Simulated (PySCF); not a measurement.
## Dipole moment and polarisability of `FC1CC1`

Compound: C₃H₅F.
Cartesian coordinates in Å at the GFN2-xTB level; atoms count from 1:
```xyz
9
C3H5F angstrom
F      1.6430   -0.4189    0.9047
C      0.8131   -0.1087   -0.1334
C     -0.5720   -0.6610   -0.1083
C     -0.3351    0.8034    0.1395
H      1.3828   -0.0448   -1.0518
H     -1.0140   -0.9722   -1.0416
H     -0.8437   -1.2728    0.7374
H     -0.6104    1.5168   -0.6211
H     -0.4502    1.1641    1.1496
```

Level: B3LYP/def2-SVPD (PySCF), static field, nuclei fixed, core orbitals frozen in the response. The polarisability tensor in these axes (au):

```
x   37.12 -0.14  0.60
y   -0.14 36.81  0.45
z    0.60  0.45 33.62
```

Problem. What are the eigenvalues, a third of the trace, and Δα (Δα² = ½Σ(αi − αj)² over the three pairs)?

Solution. Principal values 33.45, 36.86 and 37.23 au; mean 35.85 au = 5.31 Å³ = 5.91 × 10⁻⁴⁰ C²·m²/J; Δα = 3.60 au (10 % of the mean).

Problem. What is the dipole moment, and where does it point?

Solution. (-1.30, 0.42, -1.24) D, 1.84 D in size, pointing from the negative to the positive side. Measured along this direction, the outermost atoms are F1 at the negative end and H8 and H6 at the positive end.

Problem. What depolarisation ratio follows for Rayleigh scattering of linearly polarised light, taking the static tensor?

Solution. ρ = 3Δα²/(45ᾱ² + 4Δα²) = 39.0/(57828 + 51.9) ≈ 0.000673.

Problem. What would n − 1 = 2πNα be for an ideal gas of these molecules at 350 K and 1 atm, electronic part alone?

Solution. N = p/kT = 2.0968 × 10¹⁹ cm⁻³, so n − 1 = 2π × N × 5.31 × 10⁻²⁴ cm³ = 700 × 10⁻⁶ at long wavelengths, for an ideal gas.

Problem. Form Σ f/ω² (atomic units) for the 8 lowest TDDFT singlets, given as eV and f, and set it beside the mean polarisability, which is this sum over all singlets: 7.62, 0.0037; 8.04, 0.0163; 8.15, 0.0019; 8.34, 0.0169; 8.57, 0.0171; 8.82, 0.0302; 8.93, 0.0316; 9.05, 0.0035.

Solution. They add up to 1.22 au, 3.4 % of the 35.85 au; the largest single term is 0.29 au, from the state at 8.93 eV. Terms in order: 0.05, 0.19, 0.02, 0.18, 0.17, 0.29, 0.29, 0.03 au. Higher excitations give the rest. The strengths listed sum to 0.121.

Problem. Orientational against electronic polarisability at 500 K (dilute gas, rigid molecules)?

Solution. In Gaussian units μ²/3kT = 16.42 Å³ against 5.31 Å³, a ratio of 3.09; the Debye molar polarisation (4π/3)N_A(α + μ²/3kT) is 54.8 cm³/mol, leaving out the vibrational part.

Problem. What are the principal values of the traceless quadrupole moment, Θ = ½Σq(3rr − r²1), about the centre of nuclear charge?

Solution. -3.66, 0.69, 2.97 D·Å. The values depend on the origin, since the dipole doesn't vanish. The electronic extent ⟨r²⟩ about the same centre is 250 bohr², a root-mean-square distance of 1.48 Å for the 32 electrons.

Geometry: GFN2-xTB; no solvent, vibrations or thermal averaging.

The TDDFT B3LYP/def2-SVPD run behind this (9 atoms in its input) needed 7.9 s on one thread (processor not recorded).
